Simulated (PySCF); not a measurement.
## Charge on either side of a bond

Compound: C₃H₄FNS.
SMILES with atom numbers: `[N:1]#[C:2][C@H:3]([F:4])[CH2:5][SH:6]` (hydrogens: H7 on C3; H8, H9 on C5; H10 on S6)

Cartesian coordinates in Å at the PBE0-D3(BJ)/def2-SVP level; atoms count from 1:
```xyz
10
C3H4FNS angstrom
N     -1.7693    1.6808    0.8117
C     -1.2230    0.6787    0.6275
C     -0.5103   -0.5869    0.3861
F     -0.4094   -1.2823    1.5604
C      0.8815   -0.3401   -0.1796
S      0.8575    0.4488   -1.8079
H     -1.1047   -1.1795   -0.3305
H      1.4822    0.2348    0.5402
H      1.3674   -1.3168   -0.3190
H      0.4331    1.6601   -1.3841
```

Atomic charges (e) from the PBE0/pcSseg-1 density (PySCF):

```csv
atom,Mulliken,IAO,Hirshfeld,ESP-fitted
N1,-0.2289,-0.2062,-0.1934,-0.3861
C2,+0.0608,+0.1134,+0.0745,+0.2362
C3,+0.2476,+0.1564,+0.0849,+0.3740
F4,-0.3000,-0.2971,-0.0920,-0.2447
C5,-0.3639,-0.3526,-0.0755,-0.4087
S6,-0.1047,-0.0430,-0.0304,-0.2585
H7,+0.1592,+0.1794,+0.0616,+0.0526
H8,+0.1802,+0.1675,+0.0524,+0.1698
H9,+0.1863,+0.1780,+0.0602,+0.2396
H10,+0.1634,+0.1042,+0.0576,+0.2258
```

Task: Cut each of the bonds C2–C3, C3–C5 and S6–C5 in turn and sum the charges on the side of the atom named first.

Result: In e; the other side holds the opposite charge:

```
bond cut  piece  atoms  Mulliken     IAO  Hirshfeld  ESP-fitted
   C2–C3     CN      2    -0.168  -0.093     -0.119      -0.150
   C3–C5  C2HFN      5    -0.061  -0.054     -0.064      +0.032
   S6–C5     SH      2    +0.059  +0.061     +0.027      -0.033
```

Extremes among these pieces. Mulliken: lowest CN at C2, highest SH at S6; IAO: lowest CN at C2, highest SH at S6; Hirshfeld: lowest CN at C2, highest SH at S6; ESP-fitted: lowest CN at C2, highest C2HFN at C3.

Task: Do the schemes agree better on the pieces than on the single atoms at the cuts?

Result: The spread between schemes averages 0.089 e for the pieces and 0.231 e for the atoms named first; it is smaller for the piece at 3 of the 3 cuts. On average they agree better on the pieces. The sign differs between schemes (beyond ±0.03 e) for C2HFN at C3 and SH at S6.

One conformer (not necessarily the lowest) at the PBE0-D3(BJ)/def2-SVP geometry, without solvent, vibrations or thermal averaging.

The PBE0/pcSseg-1 NMR shielding run behind this (10 atoms in its input) took 9 s of wall time on one thread (processor not recorded).
